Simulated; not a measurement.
Born–Oppenheimer molecular dynamics of BF₂H (4 atoms, charge 0, multiplicity 1). It starts at the highest image of a converged band. Of that band: Neighbouring images differ by up to 1.9 eV, so the band resolves the path poorly. A vibrational analysis at the climbing image gives one clearly imaginary mode, 1228i cm⁻¹: a first-order saddle point.

These are results of RKS B3LYP-D4/def2-SVP, not measurements.

| Property | Result |
| --- | --- |
| ensemble | NVE (velocity Verlet) |
| time step | 0.5 fs |
| steps asked | 200 |
| starting velocities drawn for | 300 K |
| seed | 7336 |

First frame:

```xyz
4
Properties=species:S:1:pos:R:3
B -0.328 0.000 0.342
H 0.871 0.000 1.026
F 1.494 0.000 0.065
F -0.913 0.000 -0.784
```

(1) How far do the bonds stretch over the last three quarters of this one trajectory? (Pairs bonded in most of those frames.)

Answers

(1) 
| bond | mean (Å) | spread (Å) | shortest | longest |
| --- | --- | --- | --- | --- |
| B1–F4 | 1.267 | 0.013 | 1.25 | 1.29 |
| H2–F3 | 0.928 | 0.021 | 0.90 | 0.96 |

Mean temperature of the second half: 1505 K. The conserved energy stayed within 0.17 meV per atom of its start (net change -0.014 meV per atom), so the integration is sound. The kinetic energy rose, since the run started high on the potential surface and went downhill. It ends in pieces (BF + FH), so much of that is their flight and rotation, not heat. A run of 0.1 ps of so small a system gives no equilibrium averages. The orbitals stay closed-shell, which can raise the energy where a bond breaks towards radicals; this wasn't checked here.

Run time: 2.5 min on 1 thread of Arm Neoverse V1 (shared host), peak memory 0.089 GiB.
